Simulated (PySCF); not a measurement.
1-chloro-1-fluoroethylene, C₂H₂ClF.
SMILES with atom numbers: `[CH2:1]=[C:2]([F:3])[Cl:4]` (hydrogens: H5, H6 on C1)

The same species was optimised twice, with GFN2-xTB and with PBE0-D3(BJ)/def2-SVP (PySCF), and the same property calculations (PySCF, gas phase) were run on both structures.

```tsv
coordinate	GFN2-xTB	PBE0-D3(BJ)/def2-SVP	change
C2–F3 (Å)	1.337	1.318	-0.019
C1–H5 (Å)	1.072	1.088	+0.016
C1–H6 (Å)	1.075	1.090	+0.015
C1=C2 (Å)	1.317	1.327	+0.010
C2–Cl4 (Å)	1.716	1.718	+0.002
H5–C1–H6 (°)	118.7	120.4	+1.7
C1–C2–F3 (°)	122.1	123.1	+1.0
C1–C2–Cl4 (°)	125.9	124.9	-1.0
C2–C1–H5 (°)	121.1	120.3	-0.8
C2–C1–H6 (°)	120.1	119.3	-0.8
F3–C2–Cl4 (°)	112.0	112.0	0.0
```

Rotational constants: A = 10728, B = 5075, C = 3445 MHz (GFN2-xTB) against A = 10715, B = 5107, C = 3459 MHz (PBE0-D3(BJ)/def2-SVP). Point groups within 0.08 Å: Cs and Cs.

On the GFN2-xTB structure: HOMO (eV) -7.77 [PBE0/pcSseg-1]; LUMO (eV) -0.07 [PBE0/pcSseg-1]; dipole (D) 1.39 [PBE0/pcSseg-1]; GIAO shielding of C1 (ppm) 90.5 [PBE0/pcSseg-1]; GIAO shielding of C2 (ppm) 19.5 [PBE0/pcSseg-1]; GIAO shielding of F3 (ppm) 230.5 [PBE0/pcSseg-1]; GIAO shielding of Cl4 (ppm) 677.2 [PBE0/pcSseg-1].

Q: What do these properties become on the PBE0-D3(BJ)/def2-SVP structure?

A: 
```json
{"property": "HOMO (eV)", "level": "PBE0/pcSseg-1", "on GFN2-xTB": "-7.77", "on PBE0-D3(BJ)/def2-SVP": "-7.70", "change": "+0.07"}
{"property": "LUMO (eV)", "level": "PBE0/pcSseg-1", "on GFN2-xTB": "-0.07", "on PBE0-D3(BJ)/def2-SVP": "-0.08", "change": "-0.01"}
{"property": "dipole (D)", "level": "PBE0/pcSseg-1", "on GFN2-xTB": "1.39", "on PBE0-D3(BJ)/def2-SVP": "1.30", "change": "-0.09"}
{"property": "energy, GFN2-xTB geometry as zero (kcal/mol)", "level": "PBE0/pcSseg-1", "on GFN2-xTB": "0.0", "on PBE0-D3(BJ)/def2-SVP": "-0.1", "change": "-0.1"}
{"property": "GIAO shielding of C1 (ppm)", "level": "PBE0/pcSseg-1", "on GFN2-xTB": "90.5", "on PBE0-D3(BJ)/def2-SVP": "88.7", "change": "-1.8"}
{"property": "GIAO shielding of C2 (ppm)", "level": "PBE0/pcSseg-1", "on GFN2-xTB": "19.5", "on PBE0-D3(BJ)/def2-SVP": "19.5", "change": "0.0"}
{"property": "GIAO shielding of F3 (ppm)", "level": "PBE0/pcSseg-1", "on GFN2-xTB": "230.5", "on PBE0-D3(BJ)/def2-SVP": "234.8", "change": "+4.3"}
{"property": "GIAO shielding of Cl4 (ppm)", "level": "PBE0/pcSseg-1", "on GFN2-xTB": "677.2", "on PBE0-D3(BJ)/def2-SVP": "674.9", "change": "-2.3"}
```

The heavy atoms differ by 0.009 Å rms after alignment. Among all bonds C2–F3 changes most (-0.019 Å). Changes are differences of the printed values. Neither structure is proved a minimum here.

Wall time of the runs with 6 atoms in the input: PBE0/pcSseg-1 NMR shielding (2 runs), 3.8 to 5.2 s each; PBE0-D3(BJ)/def2-SVP geometry optimisation, 9 s. They ran on one thread of Arm Neoverse V1 (where recorded). The times give a sense of scale, and aren't a controlled comparison. Some hosts were shared with other jobs, which can slow a run.
